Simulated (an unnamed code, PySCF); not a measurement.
Wanted: the gas-phase enthalpy of formation of CC(C)C=O at 298 K. Reaction (SMILES): CC(C)C=O + 3 C (CH4) -> C=O (CH2O) + 3 CC (C2H6) [ethane]; bond separation energy.

Geometries: B3LYP-D3(BJ)/def2-TZVP minima from the unnamed code, one conformer each, not searched for the lowest. Correlated levels leave the core frozen unless marked. UHF or UKS for open shells. Spin-orbit coupling is left out. Non-relativistic. Basis-set limits of correlation are two-point, X^-3; Hartree-Fock from the larger set. [CCSD(T)-MP2]/basis is that difference in the basis named. Thermal terms are rigid-rotor harmonic-oscillator values from B3LYP-D3(BJ) frequencies (PySCF) at 298.15 K and 1 atm. 1 Eh = 627.5095 kcal/mol. PBE is always shown; the other two functionals were drawn at random. The atomisation route leaves out scalar relativity and anharmonic zero-point terms, the atoms' spin-orbit terms, and in the frozen-core level the core correlation. Atomic data: G2/97 table in ASE.

Tabulated enthalpies of formation of the partners: C (CH4) -17.8 kcal/mol, ATcT 1.112; C=O (CH2O) -26.1 kcal/mol, ATcT 1.112; CC (C2H6) -20.0 kcal/mol, ATcT 1.112. G2/97 and CRC values are older and not checked against later work.

| level | computed ΔH of the reaction (kcal/mol) | ΔHf by atomisation and measured atoms (kcal/mol) |
|---|---|---|
| PBE/def2-TZVPD (unnamed code) | 16.4 | -73.4 |
| B3LYP-D3(BJ)/def2-TZVPD (unnamed code + dftd3) | 17.1 | -50.7 |
| wB97X-V/def2-TZVPD (unnamed code) | 17.0 | -50.0 |
| RI-MP2/CBS(cc-pVTZ,cc-pVQZ)+[CCSD(T)-MP2]/cc-pVTZ (unnamed code) | 17.5 | -49.9 |

### Question
Derive ΔHf from the reaction at each level, and compare how far the levels part by the two routes.

### Answer

The partners sum to -32.7 kcal/mol (products minus other reactants), so ΔHf = (-32.7 - ΔH):
- PBE/def2-TZVPD: -49.1; errors +2.5 by the reaction, -21.8 by atomisation
- B3LYP-D3(BJ)/def2-TZVPD: -49.8; errors +1.8 by the reaction, +0.9 by atomisation
- wB97X-V/def2-TZVPD: -49.7; errors +1.9 by the reaction, +1.6 by atomisation
- RI-MP2/CBS(cc-pVTZ,cc-pVQZ)+[CCSD(T)-MP2]/cc-pVTZ: -50.2; errors +1.4 by the reaction, +1.7 by atomisation
All levels span 1.1 kcal/mol by the reaction and 23.5 by atomisation; without PBE they span 0.5 and 0.8. The errors are against the measured -51.6 kcal/mol (CRC Handbook).
